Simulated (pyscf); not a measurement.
Four-centre exchange: `[NH2][SiH2][OH]` + `[AlH3]` → `[OH][SiH2][NH][AlH2]` + `[H][H]`

Gas phase, singlet surface, charge 0. Bonds broken: N1–H3, Al2–H10. Bonds formed: N1–Al2, H3–H10. Structures and frequencies: ωB97X-D3(BJ)/def2-SVP in PySCF.

Transition state (Å):

```xyz
12

N     -1.4780    -0.0526     0.7623
Al    -0.1876    -0.7248     2.0230
H     -0.9932    -1.3524     0.5537
H     -2.4622    -0.0707     1.0319
H     -0.7423    -1.1588     3.4391
H      1.2449    -0.0817     1.7680
O      0.4592     0.6866    -1.0520
Si    -1.0148     1.1437    -0.4370
H      1.2141     0.7265    -0.4533
H     -0.3817    -2.0972     0.8804
H     -1.9821     1.1567    -1.5632
H     -0.9409     2.4970     0.1905
```

One imaginary mode, 1386i cm⁻¹; descent along it reached the two sides named, in the forms told below.

```tsv
bond	change	reactant side (Å)	saddle	product side
N1–H3	breaks	1.023	1.403	3.0
Al2–H10	breaks	1.600	1.796	2.279
N1–Al2	forms	2.070	1.925	1.808
H3–H10	forms	2.8	1.018	0.768
```

Electronic energies relative to the separated reactants (eV):

| level | barrier | reaction energy | reverse barrier |
|---|---|---|---|
| ωB97X-D3(BJ)/def2-TZVP | -0.04 | -1.24 | 1.20 |
| PBE/def2-TZVP | -0.09 | -1.00 | 0.90 |
| r²SCAN/def2-TZVP | -0.18 | -1.18 | 1.01 |
| B3LYP-D3(BJ)/def2-TZVP | 0.01 | -1.05 | 1.06 |
| PBE0-D3(BJ)/def2-TZVP | -0.10 | -1.08 | 0.98 |
| M06-2X/def2-TZVP | -0.05 | -1.27 | 1.22 |
| ωB97M-D3(BJ)/def2-TZVP | 0.07 | -1.06 | 1.14 |
| HF/def2-TZVP | 0.76 | -0.81 | 1.57 |

With ωB97M-D3(BJ)/def2-TZVP energies and thermal terms (ideal gas, 1 atm, RRHO with modes under 100 cm⁻¹ raised to 100, one conformer, R ln 2 for chiral ones without a mode under 150 cm⁻¹), in eV:

```
T (K)   ΔH‡   ΔG‡     ΔH     ΔG
-----  ----  ----  -----  -----
298    0.04  0.53  -1.14  -0.99
600    0.04  1.04  -1.10  -0.86
900    0.06  1.54  -1.06  -0.75
1200   0.09  2.02  -1.03  -0.65
```

On the reactant side the descent ends in an adduct with a Al–N contact, 1.39 eV under the separated species and 1.34 eV under the saddle at ωB97X-D3(BJ)/def2-TZVP. At ωB97X-D3(BJ), PBE, r²SCAN, PBE0-D3(BJ), M06-2X the saddle lies under the separated reactants, which points to a path from their complex (located at ωB97X-D3(BJ) alone). What is counted as formed (Al–N) is already present as a longer contact in the reactant adduct; forming that adduct is a step of its own. At the saddle there is also a short Al–H contact that neither side keeps. HO–SiH₂–NH–AlH₂ is closed into a four-membered ring by a dative Al–O contact; Al and Si sit close across the ring without a bond of their own. HO–SiH₂–NH–AlH₂ lies 0.75 eV over its isomer H₂N–AlH–O–SiH₃ (electronic energy, ωB97M-D3(BJ)). One saddle was located; it need not be the lowest between these sides.
